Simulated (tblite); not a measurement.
Compound: C3H5O2P.
Atom-mapped SMILES: `[CH3:1][O:2][CH2:3][P:4]=[C:5]=[O:6]` (hydrogens: H7, H8, H9 on C1; H10, H11 on C3)

A start from a force field or distance geometry was refined with tblite, GFN2-xTB geometry optimisation, gas phase. Values at the start:

| coordinate | start |
| --- | --- |
| C1–O2 | 1.388 Å |
| C1–H7 | 1.102 Å |
| C1–H9 | 1.123 Å |
| O2–C3 | 1.409 Å |
| C3–P4 | 1.832 Å |
| C3–H10 | 1.108 Å |
| C3–H11 | 1.114 Å |
| P4=C5 | 1.626 Å |
| C5=O6 | 1.211 Å |
| C1–O2–C3 | 111.9° |
| O2–C3–P4 | 113.5° |
| C3–P4–C5 | 121.8° |
| P4–C5–O6 | 179.4° |
| C1–O2–C3–P4 | -60° |
| O2–C3–P4–C5 | -44° |

How do these coordinates change at the GFN2-xTB level?

```
 coordinate  GFN2-xTB (Å or °)  change
      C3–P4              1.926  +0.094
      C5=O6              1.160  -0.051
      O2–C3              1.381  -0.028
      C1–H9              1.097  -0.026
      C1–O2              1.408  +0.020
     C3–H10              1.091  -0.017
     C3–H11              1.100  -0.014
      P4=C5              1.639  +0.013
      C1–H7              1.096  -0.006
   C3–P4–C5               95.6   -26.2
   P4–C5–O6              174.2    -5.2
   C1–O2–C3              114.1    +2.2
   O2–C3–P4              113.9    +0.4
O2–C3–P4–C5                -71     -27
C1–O2–C3–P4                -68      -8
```

The energy falls by 15.3 kcal/mol over 88 L-BFGS steps, the largest force on an atom goes from 4.05 to 0.006 eV/Å, and the atoms move by 0.417 Å rms after alignment. The bond that changes most is C3–P4 (ends: sp3 carbon bound to oxygen; phosphorus bonded to 2 C), which lengthens by 0.094 Å. Bonds longer at the end by more than 0.005 Å: 3 of 10; shorter: 7. Among the dihedrals that turn most is O2–C3–P4–C5, from -44° to -71°. Rotational constants go from 5085, 1771, 1500 to 5210, 1753, 1541 MHz.

Its GFN2-xTB frequencies are all real (lowest 33 cm⁻¹). One conformer, not necessarily the lowest. 3 starts were optimised and ended at 0.00, 2.33 and 3.91 kcal/mol (GFN2-xTB); the lowest of these is shown.

The numbers are calculated, not measured.
